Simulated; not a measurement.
## Strength of the C–O bond: C2H4F2O → CH3 + CHF2O

Species: C2H4F2O `COC(F)F`, singlet; CH3 (methyl radical) `[CH3]`, doublet; CHF2O `[O]C(F)F`, doublet. 

Shapes, held fixed at every level: PBE0-D4/def2-TZVP. Flexible molecules stand in one conformer, not always the lowest. Programs: an electronic-structure code. The zero-point and thermal change to 298 K, harmonic and unscaled (PBE0-D4/def2-TZVP), is -26.5 kJ/mol.

Q: Estimate ΔH(298 K) of this reaction.

A: The highest level, CCSD(T)/CBS estimate, gives ΔH(298 K) = +383.8 kJ/mol; the levels span +336.9 to +449.8. The column of differences is taken from that level and isn't an error. No measured value is set beside it here. Open shells run unrestricted unless RO is named. The CBS estimate extrapolates MP2 from def2-TZVPP and def2-QZVPP and adds CCSD(T) − MP2 in the triple-zeta set, cores frozen. Core time is wall time times threads, on shared x86 and Arm servers, and rough.

```
                level                    kind  ΔH(298 K) (kJ/mol)  less CCSD(T)/CBS estimate core time (sum over the molecules)
     SPW92/def2-TZVPP                     LDA              +449.8                      +66.0                              7.1 s
  BHLYP-D4/def2-TZVPP           global hybrid              +338.4                      -45.4                               20 s
r2SCAN0-D4/def2-TZVPP           global hybrid              +336.9                      -46.9                               32 s
   wB97M-V/def2-TZVPP  range-separated hybrid              +374.9                       -8.9                               69 s
         MP2/def2-SVP     perturbation theory              +392.0                       +8.2                                  –
   CCSD(T)/def2-TZVPP   coupled cluster or CI              +370.9                      -12.9                             11 min
 CCSD(T)/CBS estimate   coupled cluster or CI              +383.8                        0.0                             13 min
```

Run times: 21 of the runs behind this (inputs of 4 to 9 atoms) took 0.25 to 47 s of wall time each (median 2.8 s), on 2 threads of AMD EPYC 7R13 (where recorded), plus one NVIDIA H100 GPU for 2 of the runs. Among them: BHLYP-D4/def2-TZVPP single point (3 runs), 0.35 to 3.5 s each on 2 threads; PBE0-D4/def2-TZVP vibrational analysis (3 runs), 3.1 to 47 s each on 2 threads, plus one NVIDIA H100 GPU for one of the runs. The times give a sense of scale, and aren't a controlled comparison. Some hosts and some GPUs were shared with other jobs. The program was a development build.
